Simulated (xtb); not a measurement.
xtb input:

```bash
xtb mol.xyz --gfn 1 --opt tight --chrg 0 --uhf 0
```
mol.xyz:
```
11

C      0.89987723    -0.63980222     0.00820165
C      2.37731719    -0.24900855     0.01729122
C      0.00782472     0.58561474    -0.00172371
H      0.66398392    -1.24623472     0.88519130
H      0.67618002    -1.25155889    -0.86828578
H      3.01152601    -1.13632650     0.02439659
Cl    -1.74447778     0.13955873    -0.01255726
H      2.63841844     0.33933707    -0.86522713
H      2.62614223     0.34469621     0.89976719
H      0.15871891     1.20107121     0.88308760
H      0.17103800     1.19569335    -0.88807143
```

Problem. Which total energy does the run end on?

Solution. -14.37611 Eh (GFN1-xTB).
